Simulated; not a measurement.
Isomers of C₅H₇F, relaxed with PBE0-D4/def2-TZVP; electronic energies, one conformer each and not always the lowest. Functionals use def2-TZVPP; CBS adds triple-zeta CCSD(T) − MP2 to the MP2 limit of def2-TZVPP and def2-QZVPP.

Question: Order them by energy at frozen-core CCSD(T)/CBS, lowest first. (An estimate is asked.)
A. `CC=C=C(C)F`
B. `CC1(C)C=C1F`
C. `C=C=C(F)CC`
D. `FC1C=CCC1`
E. `CC1=C(F)CC1`
F. `FC1=CCCC1`
G. `CC1=C(F)C1C`
H. `C#CC(C)(C)F`

Answer: D (0.0 kJ/mol), F (6.7 kJ/mol), E (87.0 kJ/mol), H (115.1 kJ/mol), A (122.1 kJ/mol), C (133.2 kJ/mol), G (215.0 kJ/mol), B (224.2 kJ/mol).

Question: How do B3LYP-D4, ωB97M-V, HF/CBS(def2), B3LYP place them (kJ/mol, against `FC1C=CCC1`)? (An estimate is asked.)

Answer: The calculation gave: 
| isomer | B3LYP-D4 | ωB97M-V | HF/CBS(def2) | B3LYP |
| --- | --- | --- | --- | --- |
| `CC1(C)C=C1F` | 217.1 | 220.3 | 239.2 | 214.6 |
| `CC1=C(F)C1C` | 202.0 | 209.6 | 221.7 | 196.5 |
| `FC1=CCCC1` | 4.4 | 3.7 | 7.0 | 3.8 |
| `C#CC(C)(C)F` | 115.5 | 121.2 | 110.3 | 112.4 |
| `C=C=C(F)CC` | 112.1 | 130.3 | 127.2 | 106.0 |
| `CC1=C(F)CC1` | 81.3 | 83.2 | 91.4 | 78.1 |
| `CC=C=C(C)F` | 98.4 | 118.7 | 114.7 | 90.9 |

B3LYP here is the variant with VWN-RPA as its local correlation; programs differ in this.

Wall-clock times of runs on species here (13 atoms): PBE0-D4/def2-TZVPP single point (8 runs), 1.9 to 7.5 s each; CCSD(T)/def2-TZVPP single point (8 runs), 2.6 to 11 min each. They ran on 4 threads of various AMD EPYC, Arm Neoverse and Intel Xeon processors. The hosts were shared, and the program was a development build.
